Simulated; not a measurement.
Ideal-gas functions of H₆NSi₂, SMILES `[SiH3][N][SiH3]` radical at 298.15 K and 1 bar, from a frequency run at PBE0-D4/def2-TZVP.

Molar mass 76.23 g/mol, point group Cs (symmetry number 1), electronic degeneracy 2, moments of inertia 16.086, 177.53, 181.733 u Å². Harmonic wavenumbers (cm⁻¹, unscaled): 28, 38, 110, 541, 576, 662, 697, 704, 893, 900, 926, 942, 958, 981, 1052, 2195, 2199, 2201, 2204, 2220, 2222.

Use S(trans) = R[1.5 ln M + 2.5 ln T − 1.1517]; rotational temperatures θ = 24.2544 K / I; S(rot) = R[ln(√π/σ · √(T³/θAθBθC)) + 1.5]; for each mode x = 1.438777 ν̃/T, S = R[x/(eˣ − 1) − ln(1 − e⁻ˣ)] and H = RT x/(eˣ − 1); 1 cm⁻¹ = 0.0119627 kJ/mol; R = 8.31446 J/(mol·K).

Q: By hand: the entropy, in J/(mol·K).

A: Translation 162.9. Rotation: θ = 1.5078, 0.1366, 0.1335 K, giving 103.2. Vibration, mode by mode: 24.96, 22.43, 13.68, 2.36, 2.06, 1.48, 1.30, 1.26, 0.60, 0.58, 0.53, 0.49, 0.46, 0.42, 0.32, 0.00, 0.00, 0.00, 0.00, 0.00, 0.00, in all 72.9. Electronic 5.8. Sum 344.8 J/(mol·K).

Q: By hand: H − E and G − E in kJ/mol, counted from the electronic energy.

A: Zero-point energy ½ × 23249 × 0.0119627 = 139.1; thermal vibration 9.2; translation, rotation and pV give 4 RT = 9.9. H − E = 158.2 kJ/mol, and G − E = 158.2 − 298.15 × 344.8/1000 = 55.4 kJ/mol.

Vibration gives 21 % of the entropy, 61.1 J/(mol·K) of it from the modes under 150 cm⁻¹: soft modes count most, and the harmonic formula is weakest for them.

Wall-clock times of runs on this molecule (9 atoms): PBE0-D4/def2-TZVP vibrational analysis, 74 s; PBE0-D4/def2-TZVP relaxation, 76 s. They ran on 2 threads (processor not recorded). The program was a development build.
